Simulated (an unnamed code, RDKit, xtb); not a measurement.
# Isomers of C5H8F+, a sample narrowed down

A sample of isomers of C5H8F+ (charge +1) is drawn. Aim: find which of them has the lowest free energy at 298.15 K, then its properties. The sample is small against all isomers, and the most stable one of this formula need not be in it.

Plan: many cheap relaxations first (GFN2-xTB), then density-functional screening, relaxation at B3LYP-D3(BJ)/def2-SVP, vibrations (at GFN2-xTB) and a final energy. The numbers are computed, not measured.

## (1) Candidates

Isomers were taken from a list of plausible structures; this is a sample, not all of them. That gives 10 candidates.

```csv
label,SMILES,spin
c065,C=C(F)[C+](C)C,singlet
c141,C[C+](C)/C=C/F,singlet
c149,C=C(F)[CH+]CC,singlet
c174,C=C[CH+]CCF,singlet
c176,C[C+](C)/C=C\F,singlet
c458,C[CH+]/C=C\CF,singlet
c533,C/C=C\[CH+]CF,singlet
c572,C[CH+]/C=C/CF,singlet
c586,C=C(C)[CH+]CF,singlet
c714,C=C[C+](C)CF,singlet
```

Candidates are built by distance geometry, with a force field where one applies, in up to four conformers (letters a to d).

## (2) Cheap relaxation of all starts

All 27 starts are relaxed the same way. One of them, c572b (taken from a list of plausible isomers, embedded by distance geometry and MMFF94), in full:

start.xyz reads:

```xyz
14
c572b
C     -2.595937    -1.185783    -0.241958
C     -1.554772    -0.361889     0.370901
C     -0.672069     0.418161    -0.453151
C      0.258547     1.223856     0.094413
C      1.263536     2.100009    -0.672064
F      1.088709     3.432954    -0.300425
H     -3.530271    -0.650604    -0.327453
H     -2.771332    -2.129506     0.309753
H     -2.338002    -1.538588    -1.275778
H     -1.521262    -0.336687     1.448700
H     -0.746118     0.375384    -1.491338
H      0.381807     1.328165     1.203594
H      1.012579     2.037289    -1.748481
H      2.204055     1.732861    -0.484902
```

Run with:

```
$ xtb start.xyz --gfn 2 --opt --chrg 1
```

The program printed (excerpt; [...] marks lines left out):

```text
* xtb version 6.7.1
[...]
          :  # basis functions                  32          :
[...]
          :  # electrons                        34          :
[...]
          :  Hamiltonian                  GFN2-xTB          :
[...]
          :  net charge                          1          :
          :  unpaired electrons                  0          :
[...]
   *** convergence criteria satisfied after 11 iterations ***
[...]
   *** GEOMETRY OPTIMIZATION CONVERGED AFTER 27 ITERATIONS ***
[...]
   *** convergence criteria satisfied after 3 iterations ***
[...]
         ::                     SUMMARY                     ::
         :::::::::::::::::::::::::::::::::::::::::::::::::::::
         :: total energy             -19.001814632792 Eh    ::
         :: gradient norm              0.000248178239 Eh/a0 ::
         :: HOMO-LUMO gap              2.047849926235 eV    ::
         ::.................................................::
         :: SCC energy               -19.260469345120 Eh    ::
         :: -> isotropic ES            0.109220216423 Eh    ::
         :: -> anisotropic ES         -0.015719498963 Eh    ::
         :: -> anisotropic XC          0.009236217814 Eh    ::
         :: -> dispersion             -0.005752981192 Eh    ::
         :: repulsion energy           0.258654712327 Eh    ::
         :: add. restraining           0.000000000000 Eh    ::
         :: total charge               1.000000000000 e     ::
         :::::::::::::::::::::::::::::::::::::::::::::::::::::
[...]
        17        2.0000           -0.6203703             -16.8811 (HOMO)
        18                         -0.5451132             -14.8333 (LUMO)
[...]
     #   Z          covCN         q      C6AA      α(0)
     1   6 C        3.755    -0.134    23.139     6.859
     2   6 C        2.900     0.066    26.531     8.445
     3   6 C        2.893    -0.023    28.582     8.765
     4   6 C        2.901     0.041    27.086     8.533
     5   6 C        3.611     0.101    19.389     6.358
     6   9 F        0.786    -0.189    11.126     3.940
     7   1 H        0.924     0.167     1.283     1.771
     8   1 H        0.924     0.168     1.277     1.767
     9   1 H        0.925     0.114     1.661     2.016
    10   1 H        0.925     0.122     1.596     1.976
    11   1 H        0.925     0.110     1.693     2.035
    12   1 H        0.925     0.143     1.438     1.875
    13   1 H        0.922     0.157     1.344     1.813
    14   1 H        0.922     0.157     1.345     1.814
[...]
     #   Z sym  total        # sym  WBO       # sym  WBO       # sym  WBO
 ---------------------------------------------------------------------------
     1   6 C    3.979 --     2 C    1.210     9 H    0.970     7 H    0.863
                             8 H    0.861
     2   6 C    3.897 --     3 C    1.433     1 C    1.210    10 H    0.951
                             4 C    0.110
     3   6 C    3.981 --     4 C    1.507     2 C    1.433    11 H    0.949
     4   6 C    3.911 --     3 C    1.507     5 C    1.134    12 H    0.945
                             2 C    0.110
     5   6 C    3.914 --     4 C    1.134     6 F    0.976    14 H    0.874
                            13 H    0.873
     6   9 F    1.070 --     5 C    0.976
     7   1 H    0.962 --     1 C    0.863
     8   1 H    0.961 --     1 C    0.861
     9   1 H    0.987 --     1 C    0.970
[...]
molecular dipole:
                 x           y           z       tot (Debye)
 q only:       -2.048       0.061      -0.718
   full:       -2.081       0.021      -0.738       5.613
molecular quadrupole (traceless):
[...]
          | TOTAL ENERGY              -19.001814632792 Eh   |
          | GRADIENT NORM               0.000248178239 Eh/α |
          | HOMO-LUMO GAP               2.047849926235 eV   |
           -------------------------------------------------
[...]
```

## (3) The minima found

27 of the 27 relaxations converged; 2 ended on a minimum already found. 25 distinct structures remain, the lowest 22 here:

| label | start | SMILES after | spin | energy (kcal/mol) |
| --- | --- | --- | --- | --- |
| c176a | drawn | C[C+](C)/C=C\F | singlet | 0.0 |
| c141a | drawn | C[C+](C)/C=C/F | singlet | 1.4 |
| c065a | drawn | C=C(F)[C+](C)C | singlet | 6.7 |
| c458b | drawn | C[CH+]/C=C\CF | singlet | 9.8 |
| c572b | drawn | C[CH+]/C=C/CF | singlet | 10.7 |
| c714c | drawn | C=C[C+](C)CF | singlet | 12.6 |
| c533a | drawn | C/C=C\[CH+]CF | singlet | 13.0 |
| c714a | drawn | C=C[C+](C)CF | singlet | 13.2 |
| c714d | drawn | C=C[C+](C)CF | singlet | 13.3 |
| c572a | drawn | C[CH+]/C=C/CF | singlet | 13.3 |
| c714b | drawn | C=C[C+](C)CF | singlet | 13.6 |
| c458a | drawn | C[CH+]/C=C\CF | singlet | 14.1 |
| c533c | drawn | C/C=C\[CH+]CF | singlet | 14.1 |
| c458d | drawn | C[CH+]/C=C\CF | singlet | 17.4 |
| c533b | drawn | C/C=C\[CH+]CF | singlet | 17.7 |
| c174a | drawn | C=C[CH+]CCF | singlet | 22.3 |
| c174d | drawn | C=C[CH+]CCF | singlet | 22.7 |
| c586b | drawn | C=C(C)[CH+]CF | singlet | 22.9 |
| c586a | drawn | C=C(C)[CH+]CF | singlet | 23.0 |
| c586d | drawn | C=C(C)[CH+]CF | singlet | 23.3 |
| c149a | drawn | C=C(F)[CH+]CC | singlet | 23.7 |
| c174c | drawn | C=C[CH+]CCF | singlet | 24.0 |

## (4) Second filter: single points

A choice of the minima (the low ones first, few conformers of a pattern, up to a cap) and the lowest that fell apart get a single point at r2SCAN-D4/def2-SVP on the tight-binding geometry, and one at HF/STO-3G for comparison. The lowest singlets are also tried as triplets at the same geometry (label ending in t). Within 30 kcal/mol but not screened, among others: c714d, c714b, c458d, c533b, c586d, c174c, c174b, c149b, c586c. The first, c176a:

input.yaml reads:

```yaml
crystal:
  periodic: [false, false, false]
  atoms:
    - {symbol: C, position_ang: [-2.368656, -2.235271, -0.435084]}
    - {symbol: C, position_ang: [-1.033493, -2.028583, 0.101285]}
    - {symbol: C, position_ang: [-0.725034, -0.758296, 0.744221]}
    - {symbol: C, position_ang: [-0.078248, -3.068647, -0.020101]}
    - {symbol: C, position_ang: [1.207569, -3.033895, 0.409635]}
    - {symbol: F, position_ang: [1.730534, -1.999889, 1.003619]}
    - {symbol: H, position_ang: [-2.515848, -3.208553, -0.894324]}
    - {symbol: H, position_ang: [-2.601052, -1.447136, -1.159659]}
    - {symbol: H, position_ang: [-3.113271, -2.081930, 0.353440]}
    - {symbol: H, position_ang: [-1.574890, -0.081262, 0.756715]}
    - {symbol: H, position_ang: [0.121659, -0.268688, 0.251302]}
    - {symbol: H, position_ang: [-0.368057, -0.913875, 1.767672]}
    - {symbol: H, position_ang: [-0.389860, -3.984965, -0.502029]}
    - {symbol: H, position_ang: [1.903000, -3.858439, 0.292698]}
basis:
  gaussian:
    orbitals: def2-SVP
total_charge: 1
magnetization:
  spin_polarized: false
  initial_magnetization: 0
hamiltonian:
  xc: r2scan
  dispersion: d4
scf:
  lower_state_search: off
```

Run with:

```
$ dft run input.yaml --threads 2 --pin off --max-ram 4350MiB --events-out events.jsonl --progress --plain --runs-dir runs
```

The program printed (excerpt; [...] marks lines left out):

```text
Warning: RAYON_NUM_THREADS=2 ignored (pool sized by the plan → 2); use --threads N
Functional definition: r2SCAN
  name "r2SCAN"
[...]
1402 factors; their error is unknown
[...]
mean field -8013.58167991 eV, -294.4936949358 hartree, gradient 2.5e-6 eV, S^2 0.000000; 0 other end points of the search recorded, 0 dependent functions left out
reference -8013.58168918 eV, -294.4936952767 hartree; 23, 23 occupied and 101, 101 virtual orbitals, 1402 factors
Total energy: -8013.64388393 eV, -294.4959808914 hartree
Checks for a lower state left out: stability, starts, cluster_reference, orbital_swaps, neighbouring_geometries, increment
```

Run time: 1.1 s. Hardware: 2 threads of Intel Xeon 6975P-C (Granite Rapids), shared host; peak memory 0.16 GiB.

Relative energies in kcal/mol, each column from its lowest structure that stays in one piece:

```
 label          SMILES     spin  GFN2-xTB  HF/STO-3G  r2SCAN-D4/def2-SVP
 c176a  C[C+](C)/C=C\F  singlet       0.0        0.0                 0.0
 c141a  C[C+](C)/C=C/F  singlet       1.4        0.5                 1.2
 c065a  C=C(F)[C+](C)C  singlet       6.7       15.4                 7.8
 c458b   C[CH+]/C=C\CF  singlet       9.8       18.5                11.3
 c572b   C[CH+]/C=C/CF  singlet      10.7       19.2                14.2
 c714c    C=C[C+](C)CF  singlet      12.6       20.6                14.4
 c572a   C[CH+]/C=C/CF  singlet      13.3       21.0                15.5
 c714a    C=C[C+](C)CF  singlet      13.2       22.0                16.5
 c533a   C/C=C\[CH+]CF  singlet      13.0       21.8                16.8
 c533c   C/C=C\[CH+]CF  singlet      14.1       29.2                18.6
 c458a   C[CH+]/C=C\CF  singlet      14.1       23.1                19.0
 c149a   C=C(F)[CH+]CC  singlet      23.7       29.9                21.6
 c174a     C=C[CH+]CCF  singlet      22.3       25.6                22.2
 c586b   C=C(C)[CH+]CF  singlet      22.9       28.7                22.5
 c174d     C=C[CH+]CCF  singlet      22.7       24.8                22.8
 c586a   C=C(C)[CH+]CF  singlet      23.0       29.1                24.8
c065at  C=C(F)[C+](C)C  triplet         –          –                57.4
c176at  C[C+](C)/C=C\F  triplet         –          –                64.4
```

## (5) Relaxing the best candidates

6 candidates are relaxed at B3LYP-D3(BJ)/def2-SVP (chosen among the lowest in one piece). The first, c176a:

Changes to input.yaml since step 4:

```diff
@@ -21,9 +21,8 @@
 total_charge: 1
-magnetization:
-  spin_polarized: false
-  initial_magnetization: 0
 hamiltonian:
-  xc: r2scan
-  dispersion: d4
+  xc: {name: B3LYP}
+  dispersion: d3bj
 scf:
-  lower_state_search: off
+  lower_state_search: "off"
+relax:
+  f_tol: 0.006
```

Run with:

```
$ dft run input.yaml --threads 2 --pin off --max-ram 4350MiB --events-out events.jsonl --progress --plain --runs-dir runs
```

The program printed (excerpt; [...] marks lines left out):

```text
Warning: RAYON_NUM_THREADS=2 ignored (pool sized by the plan → 2); use --threads N
[...]
Functional definition: B3LYP
  name "B3LYP"
[...]
1412 factors; integrals over basis functions are off by at most 3.3e-4 eV
[...]
mean field -8018.18345433 eV, -294.6628070265 hartree, gradient 6.8e-6 eV, S^2 0.000000; 0 other end points of the search recorded, 0 dependent functions left out
[...]
reference -8018.18371381 eV, -294.6628165626 hartree; 23, 23 occupied and 101, 101 virtual orbitals, 1412 factors
relax step   1: F+E_penalty+E_count = -8018.67417263 eV  Δ(F+E_penalty+E_count) = +0.000e0 eV  max|allowed force component| = 6.531e-1 eV/Å  Δτ_max = 0.0000 Å  (16 SCF iters, accepted)
[...]
relax step   5: F+E_penalty+E_count = -8018.71813824 eV  Δ(F+E_penalty+E_count) = -2.539e-4 eV  max|allowed force component| = 1.729e-2 eV/Å  Δτ_max = 0.0042 Å  (15 SCF iters, accepted)
[...]
Atom 5 at     1.733497    -2.017106     1.015720 Å, force     0.001297    -0.000681     0.000764 eV/Å
Atom 6 at    -2.538731    -3.221489    -0.904618 Å, force    -0.000215     0.000428     0.000209 eV/Å
Atom 7 at    -2.602980    -1.434046    -1.162707 Å, force    -0.000037    -0.000374     0.000855 eV/Å
Atom 8 at    -3.114921    -2.082218     0.374813 Å, force     0.000774    -0.000516    -0.000103 eV/Å
Atom 9 at    -1.591025    -0.066369     0.751267 Å, force     0.000299    -0.000422    -0.000295 eV/Å
Atom 10 at     0.123558    -0.241228     0.240870 Å, force    -0.001014    -0.000059     0.000382 eV/Å
Atom 11 at    -0.377438    -0.896490     1.786030 Å, force    -0.001334     0.000124    -0.000238 eV/Å
Atom 12 at    -0.378231    -4.003697    -0.520630 Å, force    -0.001012     0.000458    -0.000174 eV/Å
Atom 13 at     1.923319    -3.875810     0.292890 Å, force     0.001374     0.002497     0.001881 eV/Å
Dipole moment:    -0.207534    -0.217161    -0.161307 e Å
Checks for a lower state left out: stability, starts, cluster_reference, orbital_swaps, neighbouring_geometries, increment
```

It took 9.9 s on 2 threads of Intel Xeon 6975P-C (Granite Rapids), shared host; peak memory 0.29 GiB.

Energy change by step (eV): 0.0000, -0.0378, -0.0437, -0.0435, -0.0440, -0.0440.

After the run. Bond lengths: C1–C2 1.473 Å, C2–C3 1.482 Å, C2–C4 1.413 Å, C4–C5 1.372 Å, C5–F6 1.293 Å, C1–H7 1.096 Å, C1–H8 1.108 Å, C1–H9 1.108 Å, C3–H10 1.096 Å, C3–H11 1.105 Å, C3–H12 1.105 Å, C4–H13 1.092 Å, C5–H14 1.098 Å. Some angles: C1–C2–C3 118.0°, C1–C2–C4 118.7°, C3–C2–C4 123.3°, C2–C4–C5 125.9°, C4–C5–F6 123.0°, C2–C1–H7 114.5°, C2–C1–H8 108.7°, C2–C1–H9 108.8°, C2–C3–H10 112.1°, C2–C3–H11 110.3°.

## (6) After refinement

| label | spin | r2SCAN-D4/def2-SVP (kcal/mol) | B3LYP-D3(BJ)/def2-SVP, relaxed (kcal/mol) | time |
| --- | --- | --- | --- | --- |
| c176a | singlet | 0.0 | 0.0 | 9.9 s |
| c141a | singlet | 1.2 | 1.0 | 12 s |
| c065a | singlet | 7.8 | 7.7 | 26 s |
| c458b | singlet | 11.3 | 9.5 | 9.6 s |
| c572b | singlet | 14.2 | 12.4 | 9.3 s |
| c714c | singlet | 14.4 | 12.9 | 12 s |

c176a: Bond lengths: C1–C2 1.473 Å, C2–C3 1.482 Å, C2–C4 1.413 Å, C4–C5 1.372 Å, C5–F6 1.293 Å, C1–H7 1.096 Å, C1–H8 1.108 Å, C1–H9 1.108 Å, C3–H10 1.096 Å, C3–H11 1.105 Å, C3–H12 1.105 Å, C4–H13 1.092 Å, C5–H14 1.098 Å. Some angles: C1–C2–C3 118.0°, C1–C2–C4 118.7°, C3–C2–C4 123.3°, C2–C4–C5 125.9°, C4–C5–F6 123.0°, C2–C1–H7 114.5°, C2–C1–H8 108.7°, C2–C1–H9 108.8°, C2–C3–H10 112.1°, C2–C3–H11 110.3°.

c141a: Bond lengths: C1–C2 1.491 Å, C2–C3 1.473 Å, C2–C4 1.408 Å, C4–C5 1.372 Å, C5–F6 1.285 Å, C1–H7 1.097 Å, C1–H8 1.104 Å, C1–H9 1.104 Å, C3–H10 1.108 Å, C3–H11 1.108 Å, C3–H12 1.096 Å, C4–H13 1.093 Å, C5–H14 1.097 Å. Some angles: C1–C2–C3 117.7°, C1–C2–C4 123.4°, C3–C2–C4 118.9°, C2–C4–C5 122.5°, C4–C5–F6 120.7°, C2–C1–H7 111.6°, C2–C1–H8 110.8°, C2–C1–H9 110.7°, C2–C3–H10 108.7°, C2–C3–H11 108.9°.

c065a: Bond lengths: C1–C2 1.359 Å, C2–C3 1.431 Å, C3–C4 1.469 Å, C3–C5 1.469 Å, C2–F6 1.329 Å, C1–H7 1.094 Å, C1–H8 1.090 Å, C4–H9 1.109 Å, C4–H10 1.096 Å, C4–H11 1.108 Å, C5–H12 1.108 Å, C5–H13 1.108 Å, C5–H14 1.094 Å. Some angles: C1–C2–C3 125.6°, C1–C2–F6 119.2°, C3–C2–F6 115.2°, C2–C3–C4 117.1°, C2–C3–C5 123.4°, C4–C3–C5 119.5°, C2–C1–H7 119.6°, C2–C1–H8 121.9°, C3–C4–H9 109.2°, C3–C4–H10 113.5°.

c458b: Bond lengths: C1–C2 1.457 Å, C2–C3 1.398 Å, C3–C4 1.384 Å, C4–C5 1.470 Å, C5–F6 1.361 Å, C1–H7 1.097 Å, C1–H8 1.110 Å, C1–H9 1.110 Å, C2–H10 1.095 Å, C3–H11 1.094 Å, C4–H12 1.099 Å, C5–H13 1.112 Å, C5–H14 1.112 Å. Some angles: C1–C2–C3 124.2°, C2–C3–C4 123.9°, C3–C4–C5 130.7°, C4–C5–F6 115.6°, C1–C2–H10 117.7°, C3–C2–H10 118.2°, C2–C1–H7 114.7°, C2–C1–H8 108.7°, C2–C1–H9 108.6°, C2–C3–H11 118.5°.

## (7) Are they minima? Harmonic frequencies

The lowest few in one piece go on as finalists (c572b, c714c drop out). In this search the thermal terms come from GFN2-xTB at its own nearest minimum. The first, c176a:

start.xyz reads:

```xyz
14
c176a
C     -2.379759    -2.242280    -0.438402
C     -1.023753    -2.034668     0.099455
C     -0.723529    -0.736866     0.748926
C     -0.076757    -3.076149    -0.028560
C      1.221102    -3.041015     0.414336
F      1.733497    -2.017106     1.015720
H     -2.538731    -3.221489    -0.904618
H     -2.602980    -1.434046    -1.162707
H     -3.114921    -2.082218     0.374813
H     -1.591025    -0.066369     0.751267
H      0.123558    -0.241228     0.240870
H     -0.377438    -0.896490     1.786030
H     -0.378231    -4.003697    -0.520630
H      1.923319    -3.875810     0.292890
```

Run with:

```
$ xtb start.xyz --gfn 2 --ohess tight --chrg 1
```

The program printed (excerpt; [...] marks lines left out):

```text
* xtb version 6.7.1
[...]
          :  # basis functions                  32          :
[...]
          :  # electrons                        34          :
[...]
          :  Hamiltonian                  GFN2-xTB          :
[...]
          :  net charge                          1          :
          :  unpaired electrons                  0          :
[...]
   *** convergence criteria satisfied after 11 iterations ***
[...]
   *** GEOMETRY OPTIMIZATION CONVERGED AFTER 6 ITERATIONS ***
[...]
   *** convergence criteria satisfied after 3 iterations ***
[...]
         ::                     SUMMARY                     ::
         :::::::::::::::::::::::::::::::::::::::::::::::::::::
         :: total energy             -19.018893857636 Eh    ::
         :: gradient norm              0.000132004231 Eh/a0 ::
         :: HOMO-LUMO gap              2.783620326888 eV    ::
         ::.................................................::
         :: SCC energy               -19.282644683829 Eh    ::
         :: -> isotropic ES            0.103507430732 Eh    ::
         :: -> anisotropic ES         -0.015514119763 Eh    ::
         :: -> anisotropic XC          0.009670438833 Eh    ::
         :: -> dispersion             -0.006492180726 Eh    ::
         :: repulsion energy           0.263750826193 Eh    ::
         :: add. restraining           0.000000000000 Eh    ::
         :: total charge               1.000000000000 e     ::
         :::::::::::::::::::::::::::::::::::::::::::::::::::::
[...]
        17        2.0000           -0.6390602             -17.3897 (HOMO)
        18                         -0.5367641             -14.6061 (LUMO)
[...]
molecular dipole:
                 x           y           z       tot (Debye)
 q only:       -1.502      -4.168       0.191
   full:       -1.424      -4.229       0.190      11.354
molecular quadrupole (traceless):
[...]
          | TOTAL ENERGY              -19.018893857636 Eh   |
          | TOTAL ENTHALPY            -18.897868827224 Eh   |
          | TOTAL FREE ENERGY         -18.937787890095 Eh   |
          | GRADIENT NORM               0.000131978796 Eh/α |
[...]
```

## (8) Thermal terms of the finalists

As xtb prints them, at 298.15 K, with its own treatment of low modes:

```csv
label,SMILES,spin,lowest mode (cm⁻¹),zero-point (kcal/mol),G − E (kcal/mol)
c176a,C[C+](C)/C=C\F,singlet,19,70.7,50.9
c141a,C[C+](C)/C=C/F,singlet,75i,70.4,51.1
c065a,C=C(F)[C+](C)C,singlet,59,69.7,50.0
c458b,C[CH+]/C=C\CF,singlet,95,70.0,50.4
```

c141a keeps an imaginary mode, so the thermal terms were not taken at a true minimum.

## (9) Last filter: a higher level

Single points at CCSD(T)/def2-SVP + MP2/def2-TZVPP - MP2/def2-SVP on the refined geometries decide the order.

c176a, CCSD(T)/def2-SVP:

input.yaml reads:

```yaml
crystal:
  periodic: [false, false, false]
  atoms:
    - symbol: C
      position_ang: [-2.379759, -2.242280, -0.438402]
    - symbol: C
      position_ang: [-1.023753, -2.034668, 0.099455]
    - symbol: C
      position_ang: [-0.723529, -0.736866, 0.748926]
    - symbol: C
      position_ang: [-0.076757, -3.076149, -0.028560]
    - symbol: C
      position_ang: [1.221102, -3.041015, 0.414336]
    - symbol: F
      position_ang: [1.733497, -2.017106, 1.015720]
    - symbol: H
      position_ang: [-2.538731, -3.221489, -0.904618]
    - symbol: H
      position_ang: [-2.602980, -1.434046, -1.162707]
    - symbol: H
      position_ang: [-3.114921, -2.082218, 0.374813]
    - symbol: H
      position_ang: [-1.591025, -0.066369, 0.751267]
    - symbol: H
      position_ang: [0.123558, -0.241228, 0.240870]
    - symbol: H
      position_ang: [-0.377438, -0.896490, 1.786030]
    - symbol: H
      position_ang: [-0.378231, -4.003697, -0.520630]
    - symbol: H
      position_ang: [1.923319, -3.875810, 0.292890]
basis:
  gaussian: {orbitals: def2-SVP}
correlation: {method: ccsd_t, frozen_orbitals: {F: 1, H: 0, C: 1}}
total_charge: 1
```

Run with:

```
$ dft run input.yaml --threads 2 --pin off --max-ram 4350MiB --events-out events.jsonl --progress --plain --runs-dir runs
```

The program printed (excerpt; [...] marks lines left out):

```text
Warning: RAYON_NUM_THREADS=2 ignored (pool sized by the plan → 2); use --threads N
Functional definition: HF
  name "HF"
[...]
1278 factors; integrals over basis functions are off by at most 1.4e-3 eV
[...]
mean field -7970.97832427 eV, -292.9280504937 hartree, gradient 1.1e-6 eV, S^2 0.000000; 0 other end points of the search recorded, 0 dependent functions left out
6 core orbitals not correlated: weight in the atoms' cores, before any rotation towards them, 1.000 or more for the frozen orbitals, at most 0.000 for the correlated occupied ones
reference -7970.97832427 eV, -292.9280504937 hartree; 17, 17 occupied and 101, 101 virtual orbitals, 1278 factors
second order -22.92081512 eV of doubles, -0.00000000 eV of singles
cycle   1  -23.69893096 eV  change   -7.8e-1 eV  update   1.2e-1
[...]
cycle  11  -24.47721014 eV  change    3.7e-6 eV  update   1.5e-5
perturbative correction -0.81771433 eV, -0.0300504473 hartree
Total energy: -7996.27324873 eV, -293.8576218222 hartree
```

It took 8.7 s on 2 threads of Intel Xeon 6975P-C (Granite Rapids), shared host; peak memory 0.9 GiB.

(Part 1 of 2 ends here.)
